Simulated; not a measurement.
# Molecular dynamics of BH$_{4}$NO

Input file:

```yaml
crystal:
  periodic: [false, false, false]
  atoms:
    - { symbol: B, position_ang: [0.055894, 0.066281, 0.007528] }
    - { symbol: O, position_ang: [-0.007992, -0.532079, 1.256138] }
    - { symbol: H, position_ang: [-0.886638, -0.419678, 1.652924] }
    - { symbol: "N", position_ang: [1.266769, 0.002294, -0.72017] }
    - { symbol: H, position_ang: [2.101832, -0.466556, -0.366996] }
    - { symbol: H, position_ang: [1.379547, 0.42096, -1.640414] }
    - { symbol: H, position_ang: [-0.904513, 0.647379, -0.48191] }
basis:
  gaussian: { orbitals: def2-SVP }
hamiltonian:
  xc: revpbe
md:
  timestep: 1.0
  n_steps: 150
  ensemble: nvt_langevin
  temperature: 200.0
  initial_velocities: maxwell_boltzmann
  seed: 661443
  friction: 0.5
```

Run as:

```bash
$ dft run input.yaml --threads 1 --pin off --max-ram 2048MiB --backend cpu --events-out ev --progress --plain --runs-dir out
```

It starts from a relaxed structure.

Output, in part (one step line in 2, the closing report, with atoms numbered from 0):

```
md step     0: t =     0.00 fs  T =   171.4 K  F+E_penalty+E_count = -4276.39368592 eV  E_kin = 0.155112 eV  (26 SCF iters)
md step     2: t =     2.00 fs  T =   204.2 K  F+E_penalty+E_count = -4276.35507008 eV  E_kin = 0.184803 eV  (28 SCF iters)
md step     4: t =     4.00 fs  T =   194.2 K  F+E_penalty+E_count = -4276.33654926 eV  E_kin = 0.175752 eV  (28 SCF iters)
md step     6: t =     6.00 fs  T =   138.3 K  F+E_penalty+E_count = -4276.29666859 eV  E_kin = 0.125108 eV  (28 SCF iters)
md step     8: t =     8.00 fs  T =   348.1 K  F+E_penalty+E_count = -4276.29385053 eV  E_kin = 0.314951 eV  (28 SCF iters)
md step    10: t =    10.00 fs  T =   161.4 K  F+E_penalty+E_count = -4276.29802864 eV  E_kin = 0.146054 eV  (28 SCF iters)
md step    12: t =    12.00 fs  T =   343.2 K  F+E_penalty+E_count = -4276.32461126 eV  E_kin = 0.310569 eV  (27 SCF iters)
md step    14: t =    14.00 fs  T =   178.2 K  F+E_penalty+E_count = -4276.27510437 eV  E_kin = 0.161268 eV  (27 SCF iters)
md step    16: t =    16.00 fs  T =   144.4 K  F+E_penalty+E_count = -4276.28610846 eV  E_kin = 0.130629 eV  (27 SCF iters)
md step    18: t =    18.00 fs  T =   162.4 K  F+E_penalty+E_count = -4276.29277075 eV  E_kin = 0.146927 eV  (26 SCF iters)
md step    20: t =    20.00 fs  T =   276.5 K  F+E_penalty+E_count = -4276.28860144 eV  E_kin = 0.250144 eV  (27 SCF iters)
md step    22: t =    22.00 fs  T =   150.8 K  F+E_penalty+E_count = -4276.26178700 eV  E_kin = 0.136405 eV  (28 SCF iters)
md step    24: t =    24.00 fs  T =   154.2 K  F+E_penalty+E_count = -4276.21996625 eV  E_kin = 0.139557 eV  (29 SCF iters)
md step    26: t =    26.00 fs  T =   276.8 K  F+E_penalty+E_count = -4276.19386260 eV  E_kin = 0.250472 eV  (27 SCF iters)
md step    28: t =    28.00 fs  T =   262.3 K  F+E_penalty+E_count = -4276.16511877 eV  E_kin = 0.237324 eV  (27 SCF iters)
md step    30: t =    30.00 fs  T =   151.8 K  F+E_penalty+E_count = -4276.25773416 eV  E_kin = 0.137330 eV  (29 SCF iters)
md step    32: t =    32.00 fs  T =   139.1 K  F+E_penalty+E_count = -4276.27816333 eV  E_kin = 0.125815 eV  (29 SCF iters)
md step    34: t =    34.00 fs  T =   253.8 K  F+E_penalty+E_count = -4276.29096645 eV  E_kin = 0.229614 eV  (27 SCF iters)
md step    36: t =    36.00 fs  T =   204.6 K  F+E_penalty+E_count = -4276.27462258 eV  E_kin = 0.185129 eV  (29 SCF iters)
md step    38: t =    38.00 fs  T =   148.7 K  F+E_penalty+E_count = -4276.28939664 eV  E_kin = 0.134528 eV  (28 SCF iters)
md step    40: t =    40.00 fs  T =   198.1 K  F+E_penalty+E_count = -4276.25449770 eV  E_kin = 0.179260 eV  (28 SCF iters)
md step    42: t =    42.00 fs  T =   202.0 K  F+E_penalty+E_count = -4276.24744304 eV  E_kin = 0.182803 eV  (29 SCF iters)
md step    44: t =    44.00 fs  T =   111.0 K  F+E_penalty+E_count = -4276.23829689 eV  E_kin = 0.100463 eV  (28 SCF iters)
md step    46: t =    46.00 fs  T =   273.2 K  F+E_penalty+E_count = -4276.26751312 eV  E_kin = 0.247177 eV  (28 SCF iters)
md step    48: t =    48.00 fs  T =   285.2 K  F+E_penalty+E_count = -4276.26565012 eV  E_kin = 0.258071 eV  (27 SCF iters)
md step    50: t =    50.00 fs  T =   180.1 K  F+E_penalty+E_count = -4276.19845179 eV  E_kin = 0.162979 eV  (29 SCF iters)
md step    52: t =    52.00 fs  T =   306.7 K  F+E_penalty+E_count = -4276.08066570 eV  E_kin = 0.277542 eV  (27 SCF iters)
md step    54: t =    54.00 fs  T =   148.4 K  F+E_penalty+E_count = -4276.04904588 eV  E_kin = 0.134301 eV  (28 SCF iters)
md step    56: t =    56.00 fs  T =   155.0 K  F+E_penalty+E_count = -4276.13809839 eV  E_kin = 0.140236 eV  (27 SCF iters)
md step    58: t =    58.00 fs  T =   204.3 K  F+E_penalty+E_count = -4276.20550371 eV  E_kin = 0.184830 eV  (27 SCF iters)
md step    60: t =    60.00 fs  T =   128.5 K  F+E_penalty+E_count = -4276.23939620 eV  E_kin = 0.116263 eV  (27 SCF iters)
md step    62: t =    62.00 fs  T =   180.5 K  F+E_penalty+E_count = -4276.25271415 eV  E_kin = 0.163364 eV  (27 SCF iters)
md step    64: t =    64.00 fs  T =   264.0 K  F+E_penalty+E_count = -4276.30444619 eV  E_kin = 0.238838 eV  (27 SCF iters)
md step    66: t =    66.00 fs  T =    99.0 K  F+E_penalty+E_count = -4276.32159413 eV  E_kin = 0.089561 eV  (28 SCF iters)
md step    68: t =    68.00 fs  T =   186.9 K  F+E_penalty+E_count = -4276.30652521 eV  E_kin = 0.169088 eV  (27 SCF iters)
md step    70: t =    70.00 fs  T =   165.9 K  F+E_penalty+E_count = -4276.27458670 eV  E_kin = 0.150151 eV  (27 SCF iters)
md step    72: t =    72.00 fs  T =   164.7 K  F+E_penalty+E_count = -4276.23499136 eV  E_kin = 0.149016 eV  (27 SCF iters)
md step    74: t =    74.00 fs  T =   108.5 K  F+E_penalty+E_count = -4276.22207256 eV  E_kin = 0.098128 eV  (25 SCF iters)
md step    76: t =    76.00 fs  T =   136.2 K  F+E_penalty+E_count = -4276.24528458 eV  E_kin = 0.123264 eV  (28 SCF iters)
md step    78: t =    78.00 fs  T =   124.4 K  F+E_penalty+E_count = -4276.20104530 eV  E_kin = 0.112579 eV  (27 SCF iters)
md step    80: t =    80.00 fs  T =   102.1 K  F+E_penalty+E_count = -4276.19970278 eV  E_kin = 0.092378 eV  (28 SCF iters)
md step    82: t =    82.00 fs  T =   215.7 K  F+E_penalty+E_count = -4276.24863860 eV  E_kin = 0.195131 eV  (27 SCF iters)
md step    84: t =    84.00 fs  T =    92.1 K  F+E_penalty+E_count = -4276.23500702 eV  E_kin = 0.083327 eV  (29 SCF iters)
md step    86: t =    86.00 fs  T =   129.8 K  F+E_penalty+E_count = -4276.21397461 eV  E_kin = 0.117445 eV  (28 SCF iters)
md step    88: t =    88.00 fs  T =   152.7 K  F+E_penalty+E_count = -4276.20667938 eV  E_kin = 0.138185 eV  (27 SCF iters)
md step    90: t =    90.00 fs  T =   115.0 K  F+E_penalty+E_count = -4276.22185640 eV  E_kin = 0.104016 eV  (29 SCF iters)
md step    92: t =    92.00 fs  T =   266.5 K  F+E_penalty+E_count = -4276.26608831 eV  E_kin = 0.241113 eV  (27 SCF iters)
md step    94: t =    94.00 fs  T =   169.9 K  F+E_penalty+E_count = -4276.24363654 eV  E_kin = 0.153741 eV  (27 SCF iters)
md step    96: t =    96.00 fs  T =   271.9 K  F+E_penalty+E_count = -4276.20259126 eV  E_kin = 0.245976 eV  (27 SCF iters)
md step    98: t =    98.00 fs  T =   364.9 K  F+E_penalty+E_count = -4276.15706057 eV  E_kin = 0.330189 eV  (28 SCF iters)
md step   100: t =   100.00 fs  T =   264.3 K  F+E_penalty+E_count = -4276.15189223 eV  E_kin = 0.239136 eV  (27 SCF iters)
md step   102: t =   102.00 fs  T =   260.4 K  F+E_penalty+E_count = -4276.17582255 eV  E_kin = 0.235645 eV  (28 SCF iters)
md step   104: t =   104.00 fs  T =   251.4 K  F+E_penalty+E_count = -4276.22056883 eV  E_kin = 0.227486 eV  (27 SCF iters)
md step   106: t =   106.00 fs  T =   205.3 K  F+E_penalty+E_count = -4276.27585367 eV  E_kin = 0.185753 eV  (28 SCF iters)
md step   108: t =   108.00 fs  T =   133.8 K  F+E_penalty+E_count = -4276.31370350 eV  E_kin = 0.121073 eV  (28 SCF iters)
md step   110: t =   110.00 fs  T =   195.4 K  F+E_penalty+E_count = -4276.30397007 eV  E_kin = 0.176835 eV  (29 SCF iters)
md step   112: t =   112.00 fs  T =   110.5 K  F+E_penalty+E_count = -4276.28091823 eV  E_kin = 0.100022 eV  (25 SCF iters)
md step   114: t =   114.00 fs  T =   131.1 K  F+E_penalty+E_count = -4276.30270500 eV  E_kin = 0.118580 eV  (29 SCF iters)
md step   116: t =   116.00 fs  T =   176.2 K  F+E_penalty+E_count = -4276.34926687 eV  E_kin = 0.159394 eV  (28 SCF iters)
md step   118: t =   118.00 fs  T =   277.4 K  F+E_penalty+E_count = -4276.31592893 eV  E_kin = 0.250990 eV  (28 SCF iters)
md step   120: t =   120.00 fs  T =   100.2 K  F+E_penalty+E_count = -4276.29841336 eV  E_kin = 0.090665 eV  (28 SCF iters)
md step   122: t =   122.00 fs  T =   197.2 K  F+E_penalty+E_count = -4276.33654583 eV  E_kin = 0.178430 eV  (29 SCF iters)
md step   124: t =   124.00 fs  T =   275.3 K  F+E_penalty+E_count = -4276.31381187 eV  E_kin = 0.249059 eV  (28 SCF iters)
md step   126: t =   126.00 fs  T =   168.0 K  F+E_penalty+E_count = -4276.29210578 eV  E_kin = 0.152055 eV  (27 SCF iters)
md step   128: t =   128.00 fs  T =   159.6 K  F+E_penalty+E_count = -4276.29352579 eV  E_kin = 0.144435 eV  (29 SCF iters)
md step   130: t =   130.00 fs  T =   236.9 K  F+E_penalty+E_count = -4276.27913104 eV  E_kin = 0.214340 eV  (26 SCF iters)
md step   132: t =   132.00 fs  T =   282.5 K  F+E_penalty+E_count = -4276.31322447 eV  E_kin = 0.255606 eV  (28 SCF iters)
md step   134: t =   134.00 fs  T =   307.7 K  F+E_penalty+E_count = -4276.30109791 eV  E_kin = 0.278445 eV  (29 SCF iters)
md step   136: t =   136.00 fs  T =   247.9 K  F+E_penalty+E_count = -4276.30670451 eV  E_kin = 0.224288 eV  (29 SCF iters)
md step   138: t =   138.00 fs  T =    81.1 K  F+E_penalty+E_count = -4276.27364172 eV  E_kin = 0.073404 eV  (29 SCF iters)
md step   140: t =   140.00 fs  T =   184.1 K  F+E_penalty+E_count = -4276.32041881 eV  E_kin = 0.166616 eV  (28 SCF iters)
md step   142: t =   142.00 fs  T =   177.3 K  F+E_penalty+E_count = -4276.20012929 eV  E_kin = 0.160456 eV  (28 SCF iters)
md step   144: t =   144.00 fs  T =   245.5 K  F+E_penalty+E_count = -4276.17938548 eV  E_kin = 0.222101 eV  (29 SCF iters)
md step   146: t =   146.00 fs  T =   222.7 K  F+E_penalty+E_count = -4276.33233866 eV  E_kin = 0.201481 eV  (28 SCF iters)
md step   148: t =   148.00 fs  T =   252.3 K  F+E_penalty+E_count = -4276.28567832 eV  E_kin = 0.228316 eV  (28 SCF iters)
md step   150: t =   150.00 fs  T =   112.9 K  F+E_penalty+E_count = -4276.30551695 eV  E_kin = 0.102138 eV  (25 SCF iters)
Total energy: -4276.30555376 eV, -157.1513305167 hartree
Atom 0 at    -0.065976     0.073977     0.091568 Å, force     0.924066     0.126080    -0.987345 eV/Å
Atom 1 at    -0.080855    -0.623806     1.284366 Å, force     0.086729     0.096180    -0.181771 eV/Å
Atom 2 at    -0.977095    -0.542398     1.624655 Å, force    -0.414467    -0.069843     0.523602 eV/Å
Atom 3 at     1.152529     0.031659    -0.682603 Å, force    -0.107241    -0.007349    -0.051974 eV/Å
Atom 4 at     1.992392    -0.464601    -0.361950 Å, force    -0.318796    -0.047039     0.206552 eV/Å
Atom 5 at     1.315204     0.348829    -1.647133 Å, force    -0.499219     0.166418     0.434601 eV/Å
Atom 6 at    -1.049446     0.719659    -0.307611 Å, force     0.328928    -0.264447     0.056335 eV/Å
Dipole moment:     0.022696    -0.001487    -0.125419 e Å
```

The run went to its last step. A run of 0.15 ps of so small a system gives no equilibrium averages. The friction is so strong that the motion is overdamped, so the time scale means little.

The same pairs are bonded in the first frame and the last. Pairs count as bonded within 1.25 times the sum of covalent radii (0.12 Å more for H–H).

Last frame:

```xyz
7
Properties=species:S:1:pos:R:3
B -0.066 0.074 0.092
O -0.081 -0.624 1.284
H -0.977 -0.542 1.625
N 1.153 0.032 -0.683
H 1.992 -0.465 -0.362
H 1.315 0.349 -1.647
H -1.049 0.720 -0.308
```

Time of the run: 85 s on 1 thread of Intel(R) Xeon(R) 6975P-C (Granite Rapids) (shared host), peak memory 0.11 GiB.
